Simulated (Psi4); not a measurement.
# C2H7Al (SMILES [CH3][AlH][CH3]): MP2/cc-pwCVTZ (density fitting, density fitting for correlation, sweep point 5)

Aim: the vertical ionisation energy of C2H7Al at MP2/cc-pwCVTZ (density fitting, density fitting for correlation, sweep point 5), from 2 runs. The job is set up through a Python script.

The results are computed with Psi4 1.11.

## (1) The structure to begin with

The species is C2H7Al (10 atoms), meant as a singlet with charge 0. As SMILES, `[CH3][AlH][CH3]`. Geometry: relaxed at PBE0-D4/def2-TZVP.

Bond lengths: C1–Al2 1.954 Å, Al2–C3 1.954 Å, C1–H4 1.095 Å, C1–H5 1.092 Å, C1–H6 1.096 Å, Al2–H7 1.595 Å, C3–H8 1.093 Å, C3–H9 1.095 Å, C3–H10 1.096 Å. Some angles: C1–Al2–C3 121.2°, C1–Al2–H7 120.2°, C3–Al2–H7 118.5°, Al2–C1–H4 111.1°, Al2–C1–H5 113.4°, Al2–C1–H6 110.4°, Al2–C3–H8 113.4°, Al2–C3–H9 111.0°, Al2–C3–H10 110.5°, H4–C1–H5 108.0°.

## (2) The energy at MP2/cc-pwCVTZ (density fitting, density fitting for correlation, sweep point 5)

The input, c2h7al.py:

```python
import psi4

psi4.set_memory(1600000000)
psi4.set_num_threads(1)
psi4.set_output_file('output.dat', False)

mol = psi4.geometry("""
0 1
C     -1.219100     0.923600    -0.783300
Al     0.496800     0.021800    -0.536400
C      0.903900    -0.949000     1.109700
H     -2.054000     0.233200    -0.621200
H     -1.337000     1.368500    -1.773800
H     -1.340300     1.723700    -0.043600
H      1.605700     0.078800    -1.681200
H      0.069000    -0.980000     1.814000
H      1.201900    -1.980900     0.894300
H      1.756300    -0.490900     1.624500
symmetry c1
""")

psi4.set_options(dict(basis='cc-pwCVTZ', puream=True, scf_type='df', num_frozen_docc=0))

e_tot = psi4.energy('mp2', molecule=mol)
print(f'total energy {e_tot:.8f} hartree = {e_tot * 27.211386:.5f} eV')
for k, v in sorted(psi4.core.scalar_variables().items()):
    print(f'{k:45s} {v:18.10f}')
```

On the command line:

```sh
$ python c2h7al.py
```

output.dat:

```text
[...]
  Running in c1 symmetry.
[...]
  Nuclear repulsion =   96.450436935966493
[...]
  Multiplicity = 1
[...]
  Nalpha       = 16
  Nbeta        = 16
[...]
    Number of basis functions: 243
[...]
   @DF-RHF iter   1:  -321.60459110115067   -8.55274e-01   2.28285e-03 DIIS/ADIIS
[...]
   @DF-RHF iter  10:  -321.77092590697043   -1.34150e-11   2.44738e-09 DIIS
[...]
    Orbital Energies [Eh]
    ---------------------
    Doubly Occupied:
       1A    -58.446051     2A    -11.186223     3A    -11.185744
       4A     -4.861791     5A     -3.177162     6A     -3.174474
       7A     -3.174243     8A     -0.920676     9A     -0.909225
      10A     -0.545159    11A     -0.537283    12A     -0.532705
      13A     -0.530517    14A     -0.526802    15A     -0.404789
      16A     -0.397069
[...]
  @DF-RHF Final Energy:  -321.77092590697043
   => Energetics <=
    Nuclear Repulsion Energy =             96.4504369359664935
    One-Electron Energy =                -635.4228970318852134
    Two-Electron Energy =                 217.2015341889482443
    Total Energy =                       -321.7709259069704331
[...]
 Multipole Moments:
 ------------------------------------------------------------------------------------
     Multipole            Electronic (a.u.)      Nuclear  (a.u.)        Total (a.u.)
 ------------------------------------------------------------------------------------
 L = 1.  Multiply by 2.5417464519 to convert [e a0] to [Debye]
 Dipole X            :          1.3041397           -1.4775832           -0.1734435
 Dipole Y            :          0.0789107           -0.0876992           -0.0087885
 Dipole Z            :         -1.5297663            1.7012199            0.1714536
 Magnitude           :                                                    0.2440414
[...]
```

The script printed:

```text
total energy -322.58878673 hartree = -8778.08800 eV
CURRENT CORRELATION ENERGY                         -0.8178608266
CURRENT ENERGY                                   -322.5887867336
CURRENT REFERENCE ENERGY                         -321.7709259070
CUSTOM SCS-MP2 CORRELATION ENERGY                  -0.8295944411
CUSTOM SCS-MP2 TOTAL ENERGY                      -322.6005203481
DD SOLVATION ENERGY                                 0.0000000000
HF KINETIC ENERGY                                 321.6967011566
HF POTENTIAL ENERGY                              -643.4676270636
HF TOTAL ENERGY                                  -321.7709259070
HF VIRIAL RATIO                                     2.0002307290
MP2 CORRELATION ENERGY                             -0.8178608266
MP2 DOUBLES ENERGY                                 -0.8178608266
MP2 OPPOSITE-SPIN CORRELATION ENERGY               -0.6426624988
MP2 SAME-SPIN CORRELATION ENERGY                   -0.1751983279
MP2 SINGLES ENERGY                                 -0.0000000000
MP2 TOTAL ENERGY                                 -322.5887867336
NUCLEAR REPULSION ENERGY                           96.4504369360
ONE-ELECTRON ENERGY                              -635.4228970319
PCM POLARIZATION ENERGY                             0.0000000000
PE ENERGY                                           0.0000000000
SCF ITERATION ENERGY                             -321.7709259070
SCF ITERATIONS                                     10.0000000000
SCF TOTAL ENERGY                                 -321.7709259070
SCS-MP2 CORRELATION ENERGY                         -0.8295944411
SCS-MP2 TOTAL ENERGY                             -322.6005203481
TWO-ELECTRON ENERGY                               217.2015341889
```

It took 5.4 s on 1 thread of Intel Xeon 6975P-C (Granite Rapids), shared host; peak memory 0.58 GiB.

## (3) The doublet cation, same level

The input, c2h7al.py:

```python
import psi4

psi4.set_memory('1600 MB')
psi4.set_num_threads(1)
psi4.set_output_file('output.dat', False)

m = psi4.geometry("""
1 2
C     -1.219100     0.923600    -0.783300
Al     0.496800     0.021800    -0.536400
C      0.903900    -0.949000     1.109700
H     -2.054000     0.233200    -0.621200
H     -1.337000     1.368500    -1.773800
H     -1.340300     1.723700    -0.043600
H      1.605700     0.078800    -1.681200
H      0.069000    -0.980000     1.814000
H      1.201900    -1.980900     0.894300
H      1.756300    -0.490900     1.624500
symmetry c1
""")

options = {'basis': 'cc-pwCVTZ', 'reference': 'uhf', 'puream': True, 'scf_type': 'df', 'num_frozen_docc': 0, 'maxiter': 100}
psi4.set_options(options)

energy_value = psi4.energy("mp2")
print(f'mp2 energy: {energy_value:.10f} Eh')
```

On the command line:

```sh
$ python c2h7al.py
```

output.dat:

```text
[...]
  Running in c1 symmetry.
[...]
  Nuclear repulsion =   96.450436935966493
[...]
  Multiplicity = 2
[...]
  Nalpha       = 16
  Nbeta        = 15
[...]
    Number of basis functions: 243
[...]
   @DF-UHF iter   1:  -321.23018031614907   -4.80863e-01   2.16484e-03 DIIS/ADIIS
[...]
   @DF-UHF iter  18:  -321.40959676340964   -1.87015e-11   4.68609e-09 DIIS
[...]
   @S^2 Observed:                7.886754739E-01
[...]
    Orbital Energies [Eh]
    ---------------------
    Alpha Occupied:
       1A    -58.717084     2A    -11.400768     3A    -11.399947
       4A     -5.131391     5A     -3.449335     6A     -3.444599
       7A     -3.441355     8A     -1.130805     9A     -1.116684
      10A     -0.905014    11A     -0.742902    12A     -0.735161
      13A     -0.731911    14A     -0.727622    15A     -0.692288
      16A     -0.622883
    Alpha Virtual:
      17A     -0.140226    18A     -0.077014    19A     -0.057535
      20A     -0.014796    21A      0.000763    22A      0.038953
      23A      0.043211    24A      0.045966    25A      0.058503
[...]
  @DF-UHF Final Energy:  -321.40959676340964
   => Energetics <=
    Nuclear Repulsion Energy =             96.4504369359664935
    One-Electron Energy =                -627.9696197656789991
    Two-Electron Energy =                 210.1095860663028247
    Total Energy =                       -321.4095967634096382
  UHF NO Occupations:
  HONO-2 :   14  A 1.9950283
  HONO-1 :   15  A 1.9859208
  HONO-0 :   16  A 1.0000000
  LUNO+0 :   17  A 0.0140792
  LUNO+1 :   18  A 0.0049717
[...]
 Multipole Moments:
 ------------------------------------------------------------------------------------
     Multipole            Electronic (a.u.)      Nuclear  (a.u.)        Total (a.u.)
 ------------------------------------------------------------------------------------
 L = 1.  Multiply by 2.5417464519 to convert [e a0] to [Debye]
 Dipole X            :          2.3313491           -1.4775832            0.8537659
 Dipole Y            :          0.1246145           -0.0876992            0.0369153
 Dipole Z            :         -2.5746416            1.7012199           -0.8734217
 Magnitude           :                                                    1.2219429
[...]
```

Standard output:

```text
mp2 energy: -322.2046507730 Eh
```

It took 8.7 s on 1 thread of Intel Xeon 6975P-C (Granite Rapids), shared host; peak memory 0.59 GiB.

## (4) Results

At MP2/cc-pwCVTZ (density fitting, density fitting for correlation, sweep point 5):

| quantity | value |
| --- | --- |
| singlet C2H7Al: total energy | -322.58879 Eh |
| singlet C2H7Al: HOMO energy (Hartree–Fock orbitals) | -10.80 eV |
| singlet C2H7Al: LUMO energy (Hartree–Fock orbitals) | 1.79 eV |
| singlet C2H7Al: HOMO–LUMO gap (Hartree–Fock orbitals) | 12.59 eV |
| singlet C2H7Al: correlation energy | -817.9 mEh |
| doublet cation: total energy | -322.20465 Eh |
| doublet cation: HOMO energy (Hartree–Fock orbitals) (highest over α and β) | -15.38 eV |
| doublet cation: LUMO energy (Hartree–Fock orbitals) (lowest over α and β) | -8.72 eV |
| doublet cation: correlation energy | -795.1 mEh |
| doublet cation: ⟨S²⟩ of the reference determinant | 0.789 |
| vertical ionisation energy (to the doublet cation) | 10.453 eV |

Removing an electron at fixed nuclei costs 10.45 eV (241 kcal/mol).
